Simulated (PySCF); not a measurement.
Isomers of C4H6. Gas-phase values, no solvent. One relaxed conformer stands for each flexible species; it need not be the lowest. Strings in code marks are SMILES.

All values below come from TPSSh-D3(BJ)/def2-TZVP // B3LYP-D3(BJ)/def2-TZVP run with PySCF. Delta-SCF ions had no search for a lower state. 

```json
[
 {"species": "`C1[C@H]2C[C@@H]12`", "vertical ionisation energy (Delta-SCF) (eV)": "9.13", "HOMO–LUMO gap (eV)": "7.83"},
 {"species": "`CC1C=C1`", "vertical ionisation energy (Delta-SCF) (eV)": "9.39", "HOMO–LUMO gap (eV)": "6.24"},
 {"species": "`C1CCC=1`", "vertical ionisation energy (Delta-SCF) (eV)": "9.36", "HOMO–LUMO gap (eV)": "6.56"},
 {"species": "`CC#CC`", "vertical ionisation energy (Delta-SCF) (eV)": "9.34", "HOMO–LUMO gap (eV)": "7.64"},
 {"species": "`C=CC=C` (C–C–C–C torsion 180°)", "vertical ionisation energy (Delta-SCF) (eV)": "8.77", "HOMO–LUMO gap (eV)": "4.94"},
 {"species": "`C#CCC`", "vertical ionisation energy (Delta-SCF) (eV)": "9.96", "HOMO–LUMO gap (eV)": "7.60"},
 {"species": "`C=C=CC`", "vertical ionisation energy (Delta-SCF) (eV)": "9.29", "HOMO–LUMO gap (eV)": "6.53"},
 {"species": "`C=C1CC1`", "vertical ionisation energy (Delta-SCF) (eV)": "9.58", "HOMO–LUMO gap (eV)": "6.47"}
]
```
